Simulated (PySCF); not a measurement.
Molecule: `c1c[nH]nn1`, C₂H₃N₃.

Bonds (- single, = double, # triple, : aromatic): C1:C2 1.377 Å, C2:N3 1.351 Å, N3:N4 1.330 Å, N4:N5 1.289 Å, N5:C1 1.357 Å. C1 carries H6; C2 carries H7; N3 carries H8.

Spin–spin couplings on one PBE0-D3(BJ)/def2-SVP geometry, PySCF 2.14, gas phase, non-relativistic, equivalent pairs averaged; isotopes 13C, 1H, 15N; functional B3LYP.

How do the couplings (Hz) change with the basis set? Times are CPU seconds on 1 thread of an Arm Neoverse V1, shared host. Far from the basis limit: 6-31G-J, pcJ-0.

Answers


```
    basis set  functions  1J(C1,H6)  1J(C2,H7)  1J(N3,H8)  1J(C1,C2)  1J(N4,N5)  1J(N3,N4)  1J(C1,N5)  core-s
      6-31G-J         72      218.0      214.6     -115.2       71.9      -26.9      -25.8       17.1     5.5
        pcJ-0         74      189.3      190.2      -92.9       58.6      -28.6      -25.4       18.9     5.7
aug-cc-pVTZ-J        290      210.1      207.1     -110.6       71.0      -19.7      -19.1        9.7      34
        pcJ-2        327      207.8      204.6     -109.3       69.6      -19.7      -19.0        9.8      46
```
